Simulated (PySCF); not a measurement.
Gas-phase reaction: CH2CHF + CHF3 ⇌ C2HF3 + CH3F

Computed with PySCF and rigid-rotor harmonic-oscillator thermochemistry at 1 bar. † marks an energy on the PBE0/def2-TZVP geometry and frequencies; other levels use their own. MP2 and CCSD(T) freeze the core. 6-31G* has spherical d functions here. All species are closed-shell singlets. MP2 isn't extrapolated to the basis-set limit. CCSD(T) isn't extrapolated to the basis-set limit.

MP2/def2-SVP† gives ΔH°(298 K) = 119 kJ.

Q: What do HF/6-31G*, PBE0/def2-QZVP†, CCSD(T)/def2-SVP† give?

A: HF/6-31G*: 122 kJ; PBE0/def2-QZVP†: 97 kJ; CCSD(T)/def2-SVP†: 115 kJ. For scale, ΔH°(298 K) is 119 kJ at this level, 104 kJ at ωB97M-V/def2-TZVP†, and runs from 30 to 122 kJ over the 20 levels computed.
